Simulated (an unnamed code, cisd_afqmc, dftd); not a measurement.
Reaction: CH6Si (methylsilane, SMILES C[SiH3]) → CH3 (SMILES [CH3], doublet) + SiH3 (SMILES [SiH3], doublet) (the C-Si bond breaks)
Each species at its own B3LYP-D3(BJ)/def2-TZVP minimum (unnamed code).

Quantity: bond dissociation energy (enthalpy at 298 K, B3LYP-D3(BJ) rigid-rotor harmonic-oscillator terms), in kJ/mol. Open shells are spin-unrestricted; no spin-orbit coupling. Correlated methods leave the cores frozen. Rows without X2C or -DK are non-relativistic. The Monte Carlo rows (phaseless AFQMC, CISD trial, step 0.005/hartree) carry one-sigma bars that omit the constraint's bias. Outlying blocks are dropped, and bars are widened where a walk drifts. Over all cases where full CI ran beside it in this data, AFQMC minus full CI had a median of +0.1 mEh and passed +0.4 mEh in a tenth of the cases. CBS(X,Y): correlation extrapolated as X^-3, Hartree-Fock from the larger set (Q,5: extrapolated as (X+1)exp(-9√X)). A bracket is a step between two methods taken in the basis named. The functionals are non-relativistic, so their misses hold any scalar relativity. Double hybrids freeze cores in their MP2 part. '+ core + X2C': CCSD(T) terms for core correlation (cc-pwCVTZ, 1s frozen past Ne) and scalar relativity (cc-pVTZ-DK).

| level | program | bond dissociation energy (kJ/mol) |
|---|---|---|
| r2SCAN-D3(BJ)/def2-TZVPD | unnamed code + dftd3 | 341.4 |
| r2SCAN-D4/def2-TZVPD | unnamed code + dftd4 | 341.1 |
| r2SCANh-D4/def2-TZVPD | unnamed code + dftd4 | 341.0 |
| r2SCANh/def2-TZVPD | unnamed code | … |
| B2PLYP/def2-TZVPD | unnamed code | 356.0 |
| MP2/cc-pV(5+d)Z | unnamed code | 382.2 |
| MP2/CBS(cc-pV(Q+d)Z,cc-pV(5+d)Z) | unnamed code | 384.8 |
| CCSDT(Q)/cc-pV(T+d)Z | unnamed code | … |
| CCSD(T)/CBS(cc-pV(Q+d)Z,cc-pV(5+d)Z) + [AFQMC/CISD - CCSD(T)]/cc-pV(D+d)Z + core + X2C | unnamed code + cisd_afqmc | 372.9 ± 1.1 |
| CCSD(T)/CBS(cc-pV(Q+d)Z,cc-pV(5+d)Z) + [CCSDT(Q) - CCSD(T)]/cc-pV(T+d)Z + core + X2C | unnamed code | … |

Task: Fill in the missing entries.

Result: 
- r2SCANh/def2-TZVPD, bond dissociation energy (kJ/mol): 339.7
- CCSDT(Q)/cc-pV(T+d)Z, bond dissociation energy (kJ/mol): 360.8
- CCSD(T)/CBS(cc-pV(Q+d)Z,cc-pV(5+d)Z) + [CCSDT(Q) - CCSD(T)]/cc-pV(T+d)Z + core + X2C, bond dissociation energy (kJ/mol): 371.8
